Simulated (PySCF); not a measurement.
**C2H3FO (acetyl fluoride) at HF/STO-3G**

Aim: the energy change on altering one bond length of C2H3FO (acetyl fluoride) at HF/STO-3G, from 2 runs. Input form: a Python script.

The calculation is run with PySCF 2.14.0.

2 further runs of the same task are left out: 2 set aside as unsound or not needed. Runs told in other sessions of the task aren't counted.

### 1 Starting point

The species is C2H3FO (7 atoms), meant as a singlet with charge 0. As SMILES, `CC(=O)F`. The coordinates come from a GFN2-xTB relaxation.

Bond lengths: C1–C2 1.485 Å, C2–O3 1.178 Å, C2–F4 1.369 Å, C1–H5 1.085 Å, C1–H6 1.089 Å, C1–H7 1.089 Å. Angles: C1–C2–O3 130.8°, C1–C2–F4 110.2°, O3–C2–F4 119.0°, C2–C1–H5 110.1°, C2–C1–H6 109.3°, C2–C1–H7 109.1°, H5–C1–H6 110.5°, H5–C1–H7 110.2°, H6–C1–H7 107.7°.

### 2 A single-point energy at HF/STO-3G

Contents of run.py:

```python
from pyscf import gto

mol = gto.M(
    atom='''
C      0.487480     0.014070     0.446580
C     -0.696460    -0.034420    -0.448050
O     -1.843570    -0.137060    -0.201820
F     -0.304710     0.066810    -1.755740
H      0.179210    -0.110540     1.479800
H      1.186800    -0.769790     0.161010
H      0.991240     0.970930     0.318210
''',
    max_memory=1860,
    spin=0,
    verbose=3,
    basis='sto-3g',
    charge=0,
)

mf = mol.RHF()
mf.conv_tol = 1e-10
mf.kernel()
if not mf.converged:
    mf = mf.newton().run(mf.mo_coeff, mf.mo_occ)

e_tot = mf.e_tot
print('Final energy', e_tot)
```

Command:

```bash
$ OMP_NUM_THREADS=1 python run.py
```

Log:

```text
converged SCF energy = -248.418286595889
Final energy -248.4182865958895
```

Wall time 0.81 s (1 thread of Arm Neoverse V1, shared host); peak memory 0.12 GiB.

### 3 The distorted shape at the same level

Contents of job.py:

```python
from pyscf import gto, scf

mol = gto.M(
    atom='''
C        0.277665       0.249249       0.532259
C       -0.906275       0.200759      -0.362371
O       -2.053385       0.098119      -0.116141
F       -0.514525       0.301989      -1.670061
H       -0.030605       0.124639       1.565479
H        1.186800      -0.769790       0.161010
H        0.781425       1.206109       0.403889
''',
    basis='sto-3g',
    max_memory=1860,
    verbose=4,
    charge=0,
)

myscf = scf.RHF(mol)
myscf.conv_tol = 1e-10
myscf.kernel()
if not myscf.converged:
    myscf = myscf.newton().run(myscf.mo_coeff, myscf.mo_occ)

e_final = myscf.e_tot
print('Final energy', e_final)
```

Command:

```bash
$ OMP_NUM_THREADS=1 python job.py
```

Log:

```text
PySCF version 2.14.0

[INPUT] num. atoms = 7
[INPUT] num. electrons = 32
[INPUT] charge = 0
[INPUT] spin (= nelec alpha-beta = 2S) = 0
[INPUT] symmetry False subgroup None
[INPUT] Mole.unit = angstrom
[INPUT] Symbol           X                Y                Z      unit          X                Y                Z       unit  Magmom
[INPUT]  1 C      0.277665000000   0.249249000000   0.532259000000 AA    0.524710804377   0.471012346822   1.005823737335 Bohr   0.0
[INPUT]  2 C     -0.906275000000   0.200759000000  -0.362371000000 AA   -1.712611543540   0.379379527042  -0.684781945485 Bohr   0.0
[INPUT]  3 O     -2.053385000000   0.098119000000  -0.116141000000 AA   -3.880335278290   0.185418037616  -0.219474681833 Bohr   0.0
[INPUT]  4 F     -0.514525000000   0.301989000000  -1.670061000000 AA   -0.972311334242   0.570676502631  -3.155957901317 Bohr   0.0
[INPUT]  5 H     -0.030605000000   0.124639000000   1.565479000000 AA   -0.057835068042   0.235533574440   2.958326563758 Bohr   0.0
[INPUT]  6 H      1.186800000000  -0.769790000000   0.161010000000 AA    2.242726964634  -1.454692273429   0.304264803316 Bohr   0.0
[INPUT]  7 H      0.781425000000   1.206109000000   0.403889000000 AA    1.476679236888   2.279215686373   0.763239594724 Bohr   0.0

nuclear repulsion = 117.818654909191
number of shells = 15
number of NR pGTOs = 69
number of NR cGTOs = 23
basis = sto-3g
ecp = {}

******** <class 'pyscf.scf.hf.RHF'> ********
method = RHF
initial guess = minao
damping factor = 0
level_shift factor = 0
DIIS = <class 'pyscf.scf.diis.CDIIS'>
diis_start_cycle = 1
diis_space = 8
diis_damp = 0
SCF conv_tol = 1e-10
SCF conv_tol_grad = None
SCF max_cycles = 50
direct_scf = True
direct_scf_tol = 1e-13
Set gradient conv threshold to 1e-05
Initial guess from minao.
init E= -248.844821020025
  HOMO = -0.340013039233373  LUMO = 0.123362128798392  gap/eV = 12.60908
cycle= 1 E= -248.161384935608  delta_E= 0.683  |g|= 0.739  |ddm|= 3.28
  HOMO = -0.24044752585048  LUMO = 0.235897786860973  gap/eV = 12.96202
cycle= 2 E= -248.301861323838  delta_E= -0.14  |g|= 0.473  |ddm|= 1.37
  HOMO = -0.347308091990354  LUMO = 0.265333186526437  gap/eV = 16.67082
cycle= 3 E= -248.357311897407  delta_E= -0.0555  |g|= 0.0573  |ddm|= 0.531
  HOMO = -0.349311085735951  LUMO = 0.283492875528523  gap/eV = 17.21947
cycle= 4 E= -248.359727957116  delta_E= -0.00242  |g|= 0.0297  |ddm|= 0.124
  HOMO = -0.362537117886849  LUMO = 0.281383909125576  gap/eV = 17.52198
cycle= 5 E= -248.360381449224  delta_E= -0.000653  |g|= 0.00944  |ddm|= 0.0795
  HOMO = -0.363155485604522  LUMO = 0.281788044245685  gap/eV = 17.54981
cycle= 6 E= -248.36045750842  delta_E= -7.61e-05  |g|= 0.00165  |ddm|= 0.0328
  HOMO = -0.363922526296381  LUMO = 0.281970472752538  gap/eV = 17.57564
cycle= 7 E= -248.360458991809  delta_E= -1.48e-06  |g|= 0.000414  |ddm|= 0.00434
  HOMO = -0.364043259075326  LUMO = 0.281994685742014  gap/eV = 17.57959
cycle= 8 E= -248.360459085892  delta_E= -9.41e-08  |g|= 8.2e-05  |ddm|= 0.0011
  HOMO = -0.36400624036614  LUMO = 0.281967857110683  gap/eV = 17.57785
cycle= 9 E= -248.360459091181  delta_E= -5.29e-09  |g|= 2.09e-05  |ddm|= 0.000239
  HOMO = -0.364008855018922  LUMO = 0.281973258221857  gap/eV = 17.57807
cycle= 10 E= -248.360459091667  delta_E= -4.85e-10  |g|= 7.94e-06  |ddm|= 6.88e-05
  HOMO = -0.364010432376402  LUMO = 0.281972798486352  gap/eV = 17.57810
cycle= 11 E= -248.360459091778  delta_E= -1.11e-10  |g|= 2.85e-06  |ddm|= 3.79e-05
  HOMO = -0.364010610842156  LUMO = 0.281972805489884  gap/eV = 17.57810
cycle= 12 E= -248.360459091794  delta_E= -1.6e-11  |g|= 7.89e-07  |ddm|= 1.68e-05
  HOMO = -0.364010411689429  LUMO = 0.281972851312225  gap/eV = 17.57810
Extra cycle  E= -248.360459091795  delta_E= -8.53e-13  |g|= 4.54e-07  |ddm|= 1.68e-06
converged SCF energy = -248.360459091795
Final energy -248.36045909179478
```

It took 0.7 s on 1 thread of Arm Neoverse V1, shared host; peak memory 0.1 GiB.

### 4 What came out

Level: HF/STO-3G.

| quantity | value |
| --- | --- |
| first shape: total energy | -248.41829 Eh |
| first shape: dipole moment | 2.02 D |
| first shape: HOMO energy | -9.96 eV |
| first shape: LUMO energy | 8.09 eV |
| first shape: HOMO–LUMO gap | 18.05 eV |
| distorted shape: total energy | -248.36046 Eh |
| distorted shape: dipole moment | 2.03 D |
| distorted shape: HOMO energy | -9.91 eV |
| distorted shape: LUMO energy | 7.67 eV |
| distorted shape: HOMO–LUMO gap | 17.58 eV |
| energy change with the C1–H6 bond stretched from 1.089 to 1.415 Å | 1.574 eV |

With the C1–H6 bond stretched from 1.089 to 1.415 Å the energy rises by 1.57 eV (36 kcal/mol). The first shape isn't relaxed at this level, so the change isn't measured from a minimum. The minimal basis adds a large error of its own.
